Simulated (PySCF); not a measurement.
Intended: C3H9N, triplet, at the geometry of the source list (a higher spin typed on purpose: for a closed-shell molecule this is an excited state), CASSCF(2,3)/STO-3G run with PySCF.

Input for PySCF:
```python
from pyscf import gto, scf, mcscf
import numpy

mol = gto.Mole()
mol.atom = '''
    C    -0.35560000    1.30110000    0.28580000
    N    -0.13830000   -0.12010000    0.43680000
    C     1.26410000   -0.45470000    0.31910000
    C    -0.94200000   -0.87640000   -0.49940000
    H    -0.06920000    1.67410000   -0.71200000
    H     0.22820000    1.83590000    1.03440000
    H    -1.41010000    1.52120000    0.44790000
    H     1.68130000   -0.20620000   -0.67080000
    H     1.39270000   -1.52280000    0.49050000
    H     1.82580000    0.08880000    1.07780000
    H    -0.68580000   -0.66290000   -1.55040000
    H    -0.79780000   -1.94030000   -0.31680000
    H    -1.99310000   -0.63780000   -0.34290000
'''
mol.basis = 'sto-3g'
mol.spin = 2
mol.verbose = 4
mol.build()

mf = scf.ROHF(mol)
mf.kernel()
mc = mcscf.CASSCF(mf, 2, 3)
mc.fix_spin_(ss=2.0)
mc.kernel()
occ = numpy.linalg.eigvalsh(mc.fcisolver.make_rdm1(mc.ci, mc.ncas, mc.nelecas))[::-1]
ss = mc.fcisolver.spin_square(mc.ci, mc.ncas, mc.nelecas)[0]
print('natural occupations', occ.round(4), ' <S^2>', round(ss, 4))
```

What the program printed (banner, timings and long lists left out):

```
cycle= 14 E= -170.745998439187  delta_E= 2.86e-05  |g|= 0.00109  |ddm|= 0.17
  HOMO = 0.431866517670975  LUMO = 0.620305650362775  gap/eV = 5.12769
cycle= 15 E= -170.745986649536  delta_E= 1.18e-05  |g|= 0.00385  |ddm|= 0.241
  HOMO = 0.432598412942011  LUMO = 0.620592578010848  gap/eV = 5.11558
cycle= 16 E= -170.745984306672  delta_E= 2.34e-06  |g|= 0.00269  |ddm|= 0.106
  HOMO = 0.432831346915294  LUMO = 0.620539942410932  gap/eV = 5.10781
cycle= 17 E= -170.745984181442  delta_E= 1.25e-07  |g|= 0.00253  |ddm|= 0.00808
  HOMO = 0.432564895224284  LUMO = 0.620514100800722  gap/eV = 5.11436
cycle= 18 E= -170.745980312454  delta_E= 3.87e-06  |g|= 0.00268  |ddm|= 0.0128
  HOMO = 0.43357514760748  LUMO = 0.62068009288902  gap/eV = 5.09138
cycle= 19 E= -170.7459890938  delta_E= -8.78e-06  |g|= 0.00195  |ddm|= 0.0609
  HOMO = 0.435303941707635  LUMO = 0.620651680586928  gap/eV = 5.04357
cycle= 20 E= -170.746003942625  delta_E= -1.48e-05  |g|= 0.00097  |ddm|= 0.0982
  HOMO = 0.436316391779344  LUMO = 0.620100705440137  gap/eV = 5.00103
cycle= 21 E= -170.746019118354  delta_E= -1.52e-05  |g|= 0.000399  |ddm|= 0.109
  HOMO = 0.436316597024842  LUMO = 0.620119626531154  gap/eV = 5.00154
cycle= 22 E= -170.74601971744  delta_E= -5.99e-07  |g|= 0.000366  |ddm|= 0.00887
  HOMO = 0.436485906653388  LUMO = 0.619986872650283  gap/eV = 4.99332
cycle= 23 E= -170.746023922225  delta_E= -4.2e-06  |g|= 0.0002  |ddm|= 0.0722
  HOMO = 0.436873980059333  LUMO = 0.619767745015405  gap/eV = 4.97679
cycle= 24 E= -170.746024443306  delta_E= -5.21e-07  |g|= 9.69e-05  |ddm|= 0.0547
  HOMO = 0.43712758644864  LUMO = 0.619778424093252  gap/eV = 4.97018
cycle= 25 E= -170.74602421801  delta_E= 2.25e-07  |g|= 8.91e-05  |ddm|= 0.0217
  HOMO = 0.436852443505638  LUMO = 0.619761345886948  gap/eV = 4.97720
cycle= 26 E= -170.746024388063  delta_E= -1.7e-07  |g|= 8.49e-05  |ddm|= 0.023
  HOMO = 0.436885507727873  LUMO = 0.619752072637751  gap/eV = 4.97605
cycle= 27 E= -170.746024372348  delta_E= 1.57e-08  |g|= 7.28e-05  |ddm|= 0.0019
  HOMO = 0.43693343277964  LUMO = 0.619741138763208  gap/eV = 4.97445
cycle= 28 E= -170.746024336193  delta_E= 3.62e-08  |g|= 4.86e-05  |ddm|= 0.00366
  HOMO = 0.437027679534354  LUMO = 0.619707344781531  gap/eV = 4.97097
cycle= 29 E= -170.746024307802  delta_E= 2.84e-08  |g|= 7.93e-06  |ddm|= 0.00725
  HOMO = 0.43703839946526  LUMO = 0.619699526460273  gap/eV = 4.97046
cycle= 30 E= -170.746024306772  delta_E= 1.03e-09  |g|= 9.38e-07  |ddm|= 0.00138
  HOMO = 0.437039502858895  LUMO = 0.619699516800166  gap/eV = 4.97043
cycle= 31 E= -170.746024306773  delta_E= -1.25e-12  |g|= 2.27e-07  |ddm|= 6.25e-05
  HOMO = 0.437039630597296  LUMO = 0.619699513612861  gap/eV = 4.97043
Extra cycle  E= -170.746024306773  delta_E= -1.14e-13  |g|= 1.05e-07  |ddm|= 8.99e-07
converged SCF energy = -170.746024306773
Traceback (most recent call last):
  File "input.py", line 29, in <module>
  File "site-packages/pyscf/mcscf/mc1step.py", line 870, in kernel
  File "site-packages/pyscf/mcscf/casci.py", line 875, in check_sanity
  File "site-packages/pyscf/mcscf/casci.py", line 825, in ncore
AssertionError
```

Q: Find the mistake and give the fix.

A: The numbers of orbitals and electrons are swapped; PySCF takes orbitals first. The run stops with an error: `AssertionError`. Mend: CASSCF(mf, 3, 2).
```diff
 mf.kernel()
-mc = mcscf.CASSCF(mf, 2, 3)
+mc = mcscf.CASSCF(mf, 3, 2)
 mc.fix_spin_(ss=2.0)
```
The mended run converges to -170.74602 Eh.
